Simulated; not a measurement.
All numbers were calculated with an electronic-structure code.

A structure relaxed at PBE0-D4/def2-TZVP, charge 0, multiplicity 1:

| atom | x (Å) | y (Å) | z (Å) |
| --- | --- | --- | --- |
| F1 | 1.553 | -0.607 | 1.207 |
| C2 | 0.734 | -0.660 | 0.138 |
| C3 | 0.182 | 0.678 | -0.327 |
| C4 | -1.141 | 0.085 | 0.088 |
| S5 | -2.685 | 0.491 | 0.058 |
| O6 | -0.580 | -1.077 | 0.530 |
| H7 | 1.159 | -1.348 | -0.594 |
| H8 | 0.504 | 1.520 | 0.285 |
| H9 | 0.274 | 0.919 | -1.385 |

(1) Give its formula and SMILES.

(2) Summarise the bond lengths by kind.

Results:

(1) C3H3FOS, `FC1CC(=S)O1`.

(2) 1 × C–F 1.348 Å; 2 × C–C 1.509 to 1.521 Å; 2 × C–O 1.364 to 1.433 Å; 3 × C–H 1.089 to 1.091 Å; 1 × C–S 1.596 Å.

Wall times of runs on this molecule (9 atoms): PBE0-D4/def2-TZVP relaxation, 24 s; PBE0-D4/def2-TZVP vibrational analysis, 2 min. They ran on 4 threads of AMD EPYC 7B13. The hosts were shared with other jobs. The program was a development build.
